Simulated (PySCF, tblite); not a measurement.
# C2H5NS: tautomers, NMR shifts

Aim: compute the tautomers, NMR shifts of C2H5NS (`N=CCS`).

Programs: tblite 0.8.0 and PySCF 2.14.0, with routines of our own; each step states its level. All values are computed. Atoms count from 0.

## 1. The system as given

9 atoms, charge 0, multiplicity 1; geometry from: start built from the parent or by distance geometry.

## 2. Relaxing the molecule with GFN2-xTB

What the job is given:

```
{"job": {"kind": "relax", "xc": "GFN2-xTB", "basis": "xTB"}, "charge": 0, "multiplicity": 1}
N      1.603000     0.226700     0.509300
C      0.591500    -0.451100     0.020800
C     -0.808800    -0.129800     0.365800
S     -1.598000     0.598700    -1.137200
H      2.473900    -0.152600     0.183200
H      0.776700    -1.317500    -0.637000
H     -1.350200    -1.031800     0.636900
H     -0.863500     0.607700     1.188000
H     -0.797300     1.661700    -1.180100
```

Command:

```
$ OMP_NUM_THREADS=1 python redox_run.py task.json out
```

The driver reads the jobs from task.json and runs them one after another.

The program printed:

```text
step      E/eV     max force
  0    -352.27848    3.578
  1    -352.32652    3.484
  2    -352.39854    0.515
  3    -352.40662    0.297
  4    -352.41964    0.332
  5    -352.42403    0.279
  6    -352.42871    0.139
  7    -352.43060    0.109
  8    -352.43181    0.129
  9    -352.43238    0.081
 10    -352.43277    0.055
 11    -352.43306    0.050
 12    -352.43336    0.072
 13    -352.43365    0.061
 14    -352.43387    0.035
 15    -352.43399    0.032
 16    -352.43405    0.023
 17    -352.43410    0.021
 18    -352.43415    0.018
 19    -352.43419    0.020
 20    -352.43423    0.017
 21    -352.43426    0.018
 22    -352.43429    0.022
 23    -352.43434    0.022
 24    -352.43438    0.020
 25    -352.43441    0.017
 26    -352.43444    0.021
 27    -352.43448    0.029
 28    -352.43456    0.036
 29    -352.43466    0.038
 30    -352.43474    0.031
 31    -352.43480    0.023
 32    -352.43485    0.020
 33    -352.43490    0.031
 34    -352.43497    0.030
 35    -352.43504    0.027
 36    -352.43509    0.023
 37    -352.43512    0.017
 38    -352.43514    0.010
 39    -352.43514    0.007
```

The steps of the relaxation: (not every step is listed)

```tsv
step	energy from step 0 (eV)	largest force (eV/Å)
0	0.0000	3.5783
1	-0.0480	3.4837
2	-0.1201	0.5152
3	-0.1281	0.2966
4	-0.1412	0.3320
5	-0.1456	0.2792
6	-0.1502	0.1387
7	-0.1521	0.1089
8	-0.1533	0.1286
10	-0.1543	0.0553
12	-0.1549	0.0721
14	-0.1554	0.0354
16	-0.1556	0.0230
18	-0.1557	0.0181
20	-0.1558	0.0166
22	-0.1558	0.0218
24	-0.1559	0.0200
26	-0.1560	0.0210
28	-0.1561	0.0358
30	-0.1563	0.0313
32	-0.1564	0.0195
34	-0.1565	0.0299
35	-0.1566	0.0274
36	-0.1566	0.0226
37	-0.1566	0.0172
38	-0.1567	0.0105
39	-0.1567	0.0071
```

Close pairs (by a distance rule), those that changed most:

```tsv
bond	before (Å)	after (Å)	change (Å)
N0–C1	1.312	1.254	-0.058
C2–H7	1.106	1.088	-0.018
C2–S3	1.847	1.834	-0.014
N0–H4	1.004	1.017	+0.013
C1–C2	1.478	1.487	+0.009
C1–H5	1.103	1.098	-0.005
C2–H6	1.086	1.089	+0.003
S3–H8	1.332	1.331	-0.000
```

The end geometry stands in the next job.

## 3. Infrared spectrum with GFN2-xTB

What the job is given:

```
{"job": {"kind": "ir", "xc": "GFN2-xTB", "basis": "xTB"}, "charge": 0, "multiplicity": 1}
N      1.565417     0.169377     0.538867
C      0.617975    -0.470919     0.025386
C     -0.782427    -0.120865     0.380419
S     -1.607281     0.573155    -1.102838
H      2.498990    -0.098658     0.237510
H      0.712515    -1.269173    -0.722730
H     -1.363210    -1.006021     0.637585
H     -0.816449     0.612252     1.184057
H     -0.798407     1.622839    -1.228616
```

The program printed:

```text
mode    cm-1     km/mol
  1      80.4      8.02
  2     230.5     47.79
  3     267.3     19.03
  4     438.5     14.10
  5     665.3     28.29
  6     757.8     30.39
  7     806.3      4.74
  8     958.8      0.61
  9    1010.7     19.31
 10    1012.8     47.42
 11    1088.9     26.24
 12    1195.9      1.23
 13    1227.7     40.23
 14    1355.4     23.70
 15    1414.3      5.57
 16    1734.4    141.12
 17    2440.8    116.41
 18    2851.9     97.81
 19    3001.2      3.02
 20    3012.9      7.16
 21    3350.7     12.30
ZPE 172.876  H(298)-E 189.378  G(298)-E 98.497 kJ/mol  S 304.82 J/(mol K)
```

Which atoms move in the most intense modes:

```tsv
cm⁻¹	km/mol	atoms
230	47.8	H8 91 %
665	28.3	C2 31 %, S3 24 %, H4 17 %
758	30.4	H8 54 %, H6 14 %, H4 11 %
1013	47.4	C2 30 %, H4 29 %, C1 20 %
1228	40.2	H4 34 %, H7 22 %, H5 22 %, C1 12 %
1734	141.1	C1 58 %, N0 38 %
2441	116.4	H8 97 %
2852	97.8	H5 93 %
```

## 4. Relaxing the molecule at PBE0-D3(BJ)/def2-SVP

Settings changed since step 3:

```diff
@@ -1,2 +1,2 @@
-{"job": {"kind": "ir", "xc": "GFN2-xTB", "basis": "xTB"}, "charge": 0, "multiplicity": 1}
+{"job": {"xc": "PBE0", "basis": "def2-SVP", "d3": "d3bj", "grid": 1, "kind": "geom"}, "charge": 0, "multiplicity": 1}
 N      1.565417     0.169377     0.538867
```

The program printed:

```text
step   0  E = -531.62054279  max force = 0.015642
step   1  E = -531.62240331  max force = 0.002702
step   2  E = -531.62244753  max force = 0.000628
step   3  E = -531.62244729  max force = 0.000314
optimisation converged
```

It took 26 s on 1 thread of Intel Xeon at 2.50GHz, shared host.

Step by step:

```tsv
step	energy from step 0 (eV)	largest force component (eV/Å)
0	0.0000	0.8043
1	-0.0506	0.1389
2	-0.0518	0.0323
3	-0.0518	0.0161
```

Distances of close pairs at the start and the end, largest changes first:

```tsv
bond	before (Å)	after (Å)	change (Å)
S3–H8	1.331	1.350	+0.019
N0–C1	1.254	1.267	+0.014
C2–H6	1.089	1.101	+0.012
C2–S3	1.834	1.823	-0.011
C2–H7	1.088	1.099	+0.011
C1–H5	1.098	1.108	+0.010
C1–C2	1.487	1.494	+0.008
N0–H4	1.017	1.024	+0.007
```

The end geometry stands in the next job.

```tsv
at the end point	value
point group (found at 0.08 Å tolerance)	C1
rotational constants (GHz, main isotopes)	20.434, 2.915, 2.787
dipole moment (D)	1.26
```

## 5. Harmonic vibrations (C₂H₅NS): PBE0-D3(BJ)/def2-SVP

What the job is given:

```
{"job": {"xc": "PBE0", "basis": "def2-SVP", "d3": "d3bj", "grid": 2, "kind": "hessian"}, "charge": 0, "multiplicity": 1}
N      1.599386     0.126976     0.586788
C      0.623577    -0.463974     0.034818
C     -0.785108    -0.083806     0.356333
S     -1.622956     0.600463    -1.110838
H      2.486424    -0.243525     0.233497
H      0.729407    -1.254874    -0.733748
H     -1.377483    -0.971742     0.627666
H     -0.801666     0.626467     1.194696
H     -0.821289     1.679508    -1.236419
```

The program printed:

```text
coarse grid: 7960 points
cycle   1  E = -531.5400061726  dE =  3.010e-01  |g| = 3.493e-01  |ddm| = 3.041e+00
cycle   2  E = -531.4954811167  dE =  4.453e-02  |g| = 5.744e-01  |ddm| = 1.120e+00
cycle   3  E = -531.5703046333  dE = -7.482e-02  |g| = 7.538e-02  |ddm| = 6.831e-01
cycle   4  E = -531.5717496524  dE = -1.445e-03  |g| = 2.024e-02  |ddm| = 1.004e-01
cycle   5  E = -531.5718458300  dE = -9.618e-05  |g| = 6.485e-03  |ddm| = 2.562e-02
cycle   6  E = -531.5718570402  dE = -1.121e-05  |g| = 1.661e-03  |ddm| = 9.532e-03
cycle   7  E = -531.5718577204  dE = -6.802e-07  |g| = 3.352e-04  |ddm| = 1.870e-03
final grid: 72016 points
cycle   8  E = -531.6224441355  dE = -1.216e-05  |g| = 6.407e-03  |ddm| = 2.158e-02
cycle   9  E = -531.6224372732  dE =  6.862e-06  |g| = 8.199e-03  |ddm| = 1.634e-02
cycle  10  E = -531.6224549596  dE = -1.769e-05  |g| = 7.855e-04  |ddm| = 9.843e-03
cycle  11  E = -531.6224550894  dE = -1.299e-07  |g| = 2.888e-04  |ddm| = 9.004e-04
cycle  12  E = -531.6224551078  dE = -1.840e-08  |g| = 5.707e-05  |ddm| = 2.935e-04
cycle  13  E = -531.6224551086  dE = -7.733e-10  |g| = 2.040e-05  |ddm| = 7.132e-05
cycle  14  E = -531.6224551087  dE = -1.037e-10  |g| = 2.670e-06  |ddm| = 2.813e-05
cycle  15  E = -531.6224551087  dE = -6.821e-13  |g| = 5.919e-07  |ddm| = 3.969e-06
converged SCF energy = -531.6224551087

mode    cm-1
  1      93.4
  2     276.4
  3     300.8
  4     467.2
  5     668.1
  6     792.0
  7     830.4
  8    1013.5
  9    1031.7
 10    1120.8
 11    1159.0
 12    1245.4
 13    1269.2
 14    1409.3
 15    1435.8
 16    1776.2
 17    2717.3
 18    3049.0
 19    3092.2
 20    3172.4
 21    3510.1
ZPE 182.013  H(298)-E 197.956  G(298)-E 108.115 kJ/mol  S 301.33 J/(mol K)
```

Wall time 3.2 min (1 thread of Intel Xeon at 2.50GHz, shared host); peak memory 1.3 GiB.

Zero-point energy 182.01 kJ/mol (xTB gave 172.88).

## 6. Single point (C₂H₅NS): B3LYP-D3(BJ)/def2-TZVP

Geometry: PBE0-D3(BJ)/def2-SVP.

Settings changed since step 5:

```diff
@@ -1,2 +1,2 @@
-{"job": {"xc": "PBE0", "basis": "def2-SVP", "d3": "d3bj", "grid": 2, "kind": "hessian"}, "charge": 0, "multiplicity": 1}
+{"job": {"kind": "sp", "xc": "B3LYP", "basis": "def2-TZVP", "d3": "d3bj", "grid": 2}, "charge": 0, "multiplicity": 1}
 N      1.599386     0.126976     0.586788
```

The program printed:

```text
coarse grid: 7960 points
cycle   1  E = -532.2065478418  dE =  3.065e-01  |g| = 3.979e-01  |ddm| = 2.231e+00
cycle   2  E = -532.1376668238  dE =  6.888e-02  |g| = 6.917e-01  |ddm| = 1.820e+00
cycle   3  E = -532.2432169121  dE = -1.056e-01  |g| = 1.043e-01  |ddm| = 1.253e+00
cycle   4  E = -532.2456809819  dE = -2.464e-03  |g| = 3.773e-02  |ddm| = 1.103e-01
cycle   5  E = -532.2459933981  dE = -3.124e-04  |g| = 1.016e-02  |ddm| = 3.018e-02
cycle   6  E = -532.2460204839  dE = -2.709e-05  |g| = 3.032e-03  |ddm| = 1.070e-02
cycle   7  E = -532.2460223243  dE = -1.840e-06  |g| = 5.240e-04  |ddm| = 2.396e-03
final grid: 72016 points
cycle   8  E = -532.2391850775  dE = -2.560e-05  |g| = 4.218e-03  |ddm| = 3.362e-02
cycle   9  E = -532.2391814563  dE =  3.621e-06  |g| = 5.608e-03  |ddm| = 1.009e-02
cycle  10  E = -532.2391888107  dE = -7.354e-06  |g| = 7.621e-04  |ddm| = 7.086e-03
cycle  11  E = -532.2391889162  dE = -1.055e-07  |g| = 4.054e-04  |ddm| = 9.763e-04
cycle  12  E = -532.2391889516  dE = -3.539e-08  |g| = 8.654e-05  |ddm| = 2.872e-04
cycle  13  E = -532.2391889534  dE = -1.789e-09  |g| = 2.427e-05  |ddm| = 8.448e-05
converged SCF energy = -532.2391889534
```

Run time: 15 s. Hardware: 1 thread of Intel Xeon at 2.50GHz, shared host; peak memory 0.6 GiB.

## 7. Single point (C2H5NS): B3LYP-D3(BJ)/def2-TZVP in chloroform

Geometry: PBE0-D3(BJ)/def2-SVP.

Settings changed since step 6:

```diff
@@ -1,2 +1,2 @@
-{"job": {"kind": "sp", "xc": "B3LYP", "basis": "def2-TZVP", "d3": "d3bj", "grid": 2}, "charge": 0, "multiplicity": 1}
+{"job": {"kind": "sp", "xc": "B3LYP", "basis": "def2-TZVP", "d3": "d3bj", "grid": 2, "solvent": "chloroform"}, "charge": 0, "multiplicity": 1}
 N      1.599386     0.126976     0.586788
```

The program printed:

```text
final grid: 72016 points
cycle   1  E = -532.2460153824  dE = -4.522e-04  |g| = 3.219e-02  |ddm| = 2.222e-01
cycle   2  E = -532.2454031903  dE =  6.122e-04  |g| = 6.323e-02  |ddm| = 8.554e-02
cycle   3  E = -532.2462531636  dE = -8.500e-04  |g| = 3.583e-03  |ddm| = 5.206e-02
cycle   4  E = -532.2462562041  dE = -3.041e-06  |g| = 8.344e-04  |ddm| = 4.412e-03
cycle   5  E = -532.2462563519  dE = -1.477e-07  |g| = 2.479e-04  |ddm| = 1.136e-03
cycle   6  E = -532.2462563662  dE = -1.437e-08  |g| = 8.859e-05  |ddm| = 3.526e-04
cycle   7  E = -532.2462563680  dE = -1.749e-09  |g| = 2.511e-05  |ddm| = 1.046e-04
converged SCF energy = -532.2462563680
```

It took 13 s on 1 thread of Intel Xeon at 2.50GHz, shared host; peak memory 0.62 GiB.

## 8. Single point (C₂H₅NS): B3LYP-D3(BJ)/def2-TZVP in ethanol

Geometry: PBE0-D3(BJ)/def2-SVP.

Settings changed since step 7:

```diff
@@ -1,2 +1,2 @@
-{"job": {"kind": "sp", "xc": "B3LYP", "basis": "def2-TZVP", "d3": "d3bj", "grid": 2, "solvent": "chloroform"}, "charge": 0, "multiplicity": 1}
+{"job": {"kind": "sp", "xc": "B3LYP", "basis": "def2-TZVP", "d3": "d3bj", "grid": 2, "solvent": "ethanol"}, "charge": 0, "multiplicity": 1}
 N      1.599386     0.126976     0.586788
```

The program printed:

```text
final grid: 72016 points
cycle   1  E = -532.2484523994  dE = -8.752e-04  |g| = 4.071e-02  |ddm| = 2.885e-01
cycle   2  E = -532.2475354139  dE =  9.170e-04  |g| = 7.825e-02  |ddm| = 9.959e-02
cycle   3  E = -532.2488303848  dE = -1.295e-03  |g| = 4.370e-03  |ddm| = 6.207e-02
cycle   4  E = -532.2488348164  dE = -4.432e-06  |g| = 1.085e-03  |ddm| = 5.501e-03
cycle   5  E = -532.2488350724  dE = -2.560e-07  |g| = 3.753e-04  |ddm| = 1.784e-03
cycle   6  E = -532.2488351063  dE = -3.397e-08  |g| = 1.246e-04  |ddm| = 5.626e-04
cycle   7  E = -532.2488351098  dE = -3.454e-09  |g| = 3.202e-05  |ddm| = 1.391e-04
converged SCF energy = -532.2488351098
```

Wall time 14 s (1 thread of Intel Xeon at 2.50GHz, shared host); peak memory 0.62 GiB.

## 9. Single point (C₂H₅NS): B3LYP-D3(BJ)/def2-TZVP in water

Geometry: PBE0-D3(BJ)/def2-SVP.

Settings changed since step 8:

```diff
@@ -1,2 +1,2 @@
-{"job": {"kind": "sp", "xc": "B3LYP", "basis": "def2-TZVP", "d3": "d3bj", "grid": 2, "solvent": "ethanol"}, "charge": 0, "multiplicity": 1}
+{"job": {"kind": "sp", "xc": "B3LYP", "basis": "def2-TZVP", "d3": "d3bj", "grid": 2, "solvent": "water"}, "charge": 0, "multiplicity": 1}
 N      1.599386     0.126976     0.586788
```

The program printed:

```text
final grid: 72016 points
cycle   1  E = -532.2488984357  dE = -9.681e-04  |g| = 4.214e-02  |ddm| = 3.000e-01
cycle   2  E = -532.2479282967  dE =  9.701e-04  |g| = 8.067e-02  |ddm| = 1.018e-01
cycle   3  E = -532.2493032861  dE = -1.375e-03  |g| = 4.503e-03  |ddm| = 6.362e-02
cycle   4  E = -532.2493079811  dE = -4.695e-06  |g| = 1.136e-03  |ddm| = 5.730e-03
cycle   5  E = -532.2493082645  dE = -2.834e-07  |g| = 4.017e-04  |ddm| = 1.939e-03
cycle   6  E = -532.2493083036  dE = -3.911e-08  |g| = 1.310e-04  |ddm| = 6.091e-04
cycle   7  E = -532.2493083074  dE = -3.811e-09  |g| = 3.328e-05  |ddm| = 1.451e-04
converged SCF energy = -532.2493083074
```

Wall time 19 s (1 thread of Intel Xeon at 2.50GHz, shared host); peak memory 0.61 GiB.

## 10. Geometry optimisation with GFN2-xTB

This step treats C2H5NS, `N/C=C\S`.

What the job is given:

```
{"job": {"kind": "relax", "xc": "GFN2-xTB", "basis": "xTB"}, "charge": 0, "multiplicity": 1}
N     -1.063600    -0.424900     0.613500
C     -0.340400     0.641600     0.126100
C      0.853100     0.595600    -0.505500
S      1.636200    -0.844400    -0.981900
H     -0.532600    -1.269400     0.763000
H     -1.629700    -0.190600     1.442800
H     -0.783700     1.603500     0.361700
H      1.325400     1.545700    -0.784500
H      0.562300    -1.645100    -1.085400
```

The program printed:

```text
step      E/eV     max force
  0    -352.42583    2.424
  1    -352.49871    1.601
  2    -352.51812    0.607
  3    -352.52587    0.355
  4    -352.53395    0.260
  5    -352.53751    0.181
  6    -352.53971    0.143
  7    -352.54131    0.127
  8    -352.54316    0.181
  9    -352.54484    0.163
 10    -352.54605    0.092
 11    -352.54673    0.059
 12    -352.54719    0.070
 13    -352.54761    0.071
 14    -352.54806    0.065
 15    -352.54849    0.061
 16    -352.54874    0.038
 17    -352.54884    0.025
 18    -352.54890    0.024
 19    -352.54899    0.033
 20    -352.54910    0.038
 21    -352.54921    0.034
 22    -352.54930    0.028
 23    -352.54940    0.035
 24    -352.54955    0.048
 25    -352.54977    0.052
 26    -352.55001    0.054
 27    -352.55025    0.048
 28    -352.55045    0.039
 29    -352.55064    0.039
 30    -352.55076    0.028
 31    -352.55082    0.019
 32    -352.55084    0.013
 33    -352.55086    0.013
 34    -352.55087    0.012
 35    -352.55089    0.009
```

Along the way: (not every step is listed)

```tsv
step	energy from step 0 (eV)	largest force (eV/Å)
0	0.0000	2.4237
1	-0.0729	1.6012
2	-0.0923	0.6075
3	-0.1000	0.3548
4	-0.1081	0.2604
5	-0.1117	0.1813
6	-0.1139	0.1426
7	-0.1155	0.1267
8	-0.1173	0.1811
10	-0.1202	0.0920
12	-0.1214	0.0700
14	-0.1222	0.0649
16	-0.1229	0.0378
18	-0.1231	0.0237
20	-0.1233	0.0381
22	-0.1235	0.0282
24	-0.1237	0.0477
26	-0.1242	0.0541
28	-0.1246	0.0385
30	-0.1249	0.0281
31	-0.1250	0.0187
32	-0.1250	0.0133
33	-0.1250	0.0132
34	-0.1250	0.0116
35	-0.1251	0.0092
```

Distances of close pairs at the start and the end, largest changes first:

```tsv
bond	before (Å)	after (Å)	change (Å)
C2–S3	1.707	1.774	+0.067
N0–H5	1.031	1.007	-0.024
C2–H7	1.097	1.074	-0.023
C1–C2	1.351	1.332	-0.019
S3–H8	1.344	1.334	-0.010
N0–C1	1.378	1.382	+0.004
C1–H6	1.085	1.081	-0.004
N0–H4	1.009	1.011	+0.002
```

The end geometry stands in the next job.

## 11. Vibrational analysis with GFN2-xTB

What the job is given:

```
{"job": {"kind": "ir", "xc": "GFN2-xTB", "basis": "xTB"}, "charge": 0, "multiplicity": 1}
N     -1.033823    -0.421693     0.642624
C     -0.317659     0.672644     0.197275
C      0.812891     0.616205    -0.504766
S      1.648221    -0.893857    -0.916160
H     -0.475180    -1.249242     0.802018
H     -1.693843    -0.237611     1.380382
H     -0.784736     1.632618     0.368511
H      1.322428     1.496917    -0.848349
H      0.548824    -1.603992    -1.171893
```

The program printed:

```text
mode    cm-1     km/mol
  1     135.6     19.93
  2     224.1     11.16
  3     345.7     31.36
  4     412.6     27.46
  5     559.0      5.77
  6     655.0    292.23
  7     722.0      8.50
  8     736.0      4.08
  9     842.5      1.29
 10     882.7      9.92
 11    1069.1     22.87
 12    1112.8     14.79
 13    1261.0     31.66
 14    1292.2     50.52
 15    1498.5     58.47
 16    1683.7    133.64
 17    2404.7    123.78
 18    3063.1     27.28
 19    3136.2     12.23
 20    3419.0      1.56
 21    3500.0      1.16
ZPE 173.192  H(298)-E 189.891  G(298)-E 99.141 kJ/mol  S 304.38 J/(mol K)
```

Which atoms move in the most intense modes:

```tsv
cm⁻¹	km/mol	atoms
346	31.4	H4 28 %, H8 20 %, H5 20 %
413	27.5	H5 32 %, C2 27 %, C1 26 %
655	292.2	H4 41 %, H5 27 %, N0 16 %
1261	31.7	H6 24 %, H7 22 %, C1 22 %, N0 16 %
1292	50.5	H6 52 %, C2 18 %, H7 16 %
1498	58.5	H5 45 %, H4 40 %, N0 11 %
1684	133.6	C1 57 %, C2 34 %
2405	123.8	H8 97 %
```

## 12. Geometry optimisation at PBE0-D3(BJ)/def2-SVP

This step treats C2H5NS, `N/C=C\S`.

Settings changed since step 11:

```diff
@@ -1,2 +1,2 @@
-{"job": {"kind": "ir", "xc": "GFN2-xTB", "basis": "xTB"}, "charge": 0, "multiplicity": 1}
+{"job": {"xc": "PBE0", "basis": "def2-SVP", "d3": "d3bj", "grid": 1, "kind": "geom"}, "charge": 0, "multiplicity": 1}
 N     -1.033823    -0.421693     0.642624
```

The program printed:

```text
step   0  E = -531.62599295  max force = 0.013042
step   1  E = -531.62808933  max force = 0.003442
step   2  E = -531.62895250  max force = 0.003361
step   3  E = -531.62947318  max force = 0.003414
step   4  E = -531.62961355  max force = 0.001182
step   5  E = -531.62963299  max force = 0.000159
step   6  E = -531.62963542  max force = 0.000226
optimisation converged
```

It took 48 s on 1 thread of Intel Xeon at 2.50GHz, shared host.

Relaxation path:

```tsv
step	energy from step 0 (eV)	largest force component (eV/Å)
0	0.0000	0.6706
1	-0.0570	0.1770
2	-0.0805	0.1728
3	-0.0947	0.1756
4	-0.0985	0.0608
5	-0.0991	0.0082
6	-0.0991	0.0116
```

Close pairs (by a distance rule), those that changed most:

```tsv
bond	before (Å)	after (Å)	change (Å)
S3–H8	1.334	1.357	+0.024
N0–C1	1.382	1.362	-0.020
C1–C2	1.332	1.351	+0.019
C2–H7	1.074	1.091	+0.017
C1–H6	1.081	1.096	+0.015
C2–S3	1.774	1.768	-0.006
N0–H4	1.011	1.016	+0.005
N0–H5	1.007	1.010	+0.003
```

The next job starts from the end point, and lists it.

```tsv
at the end point	value
point group (found at 0.08 Å tolerance)	C1
rotational constants (GHz, main isotopes)	14.673, 3.746, 3.052
dipole moment (D)	2.44
```

## 13. Harmonic vibrations (C2H5NS, N/C=C\S): PBE0-D3(BJ)/def2-SVP

What the job is given:

```
{"job": {"xc": "PBE0", "basis": "def2-SVP", "d3": "d3bj", "grid": 2, "kind": "hessian"}, "charge": 0, "multiplicity": 1}
N     -0.883008    -0.304011     1.024093
C     -0.344347     0.666926     0.235308
C      0.634112     0.501310    -0.680860
S      1.484044    -1.040203    -0.846264
H     -0.360513    -1.175084     1.056570
H     -1.330515    -0.024392     1.885241
H     -0.798713     1.658470     0.342264
H      0.954463     1.340885    -1.299562
H      0.684823    -1.632403    -1.769535
```

The program printed:

```text
coarse grid: 7960 points
cycle   1  E = -531.5547731522  dE =  4.017e-01  |g| = 2.964e-01  |ddm| = 3.103e+00
cycle   2  E = -531.5567566561  dE = -1.984e-03  |g| = 2.976e-01  |ddm| = 6.921e-01
cycle   3  E = -531.5787585916  dE = -2.200e-02  |g| = 5.900e-02  |ddm| = 3.378e-01
cycle   4  E = -531.5795047165  dE = -7.461e-04  |g| = 2.481e-02  |ddm| = 8.512e-02
cycle   5  E = -531.5796441624  dE = -1.394e-04  |g| = 8.497e-03  |ddm| = 3.052e-02
cycle   6  E = -531.5796623981  dE = -1.824e-05  |g| = 1.415e-03  |ddm| = 1.101e-02
cycle   7  E = -531.5796628567  dE = -4.585e-07  |g| = 3.360e-04  |ddm| = 1.840e-03
final grid: 72016 points
cycle   8  E = -531.6296274503  dE = -1.235e-05  |g| = 6.864e-03  |ddm| = 1.984e-02
cycle   9  E = -531.6296217467  dE =  5.704e-06  |g| = 8.289e-03  |ddm| = 1.661e-02
cycle  10  E = -531.6296395272  dE = -1.778e-05  |g| = 6.544e-04  |ddm| = 9.764e-03
cycle  11  E = -531.6296396251  dE = -9.789e-08  |g| = 2.408e-04  |ddm| = 8.683e-04
cycle  12  E = -531.6296396401  dE = -1.497e-08  |g| = 3.781e-05  |ddm| = 3.007e-04
cycle  13  E = -531.6296396405  dE = -4.054e-10  |g| = 1.075e-05  |ddm| = 5.842e-05
cycle  14  E = -531.6296396405  dE = -3.593e-11  |g| = 2.390e-06  |ddm| = 2.089e-05
converged SCF energy = -531.6296396405

mode    cm-1
  1     186.4
  2     236.0
  3     345.6
  4     440.6
  5     596.9
  6     634.6
  7     719.2
  8     796.1
  9     928.7
 10     982.4
 11    1102.1
 12    1150.7
 13    1319.0
 14    1369.1
 15    1586.3
 16    1731.9
 17    2639.7
 18    3190.1
 19    3237.0
 20    3575.6
 21    3730.1
ZPE 182.418  H(298)-E 198.563  G(298)-E 108.987 kJ/mol  S 300.44 J/(mol K)
```

It took 3.3 min on 1 thread of Intel Xeon at 2.50GHz, shared host; peak memory 1.3 GiB.

Zero-point energy 182.42 kJ/mol (xTB gave 173.19).

(Continued in part 2 of 3.)
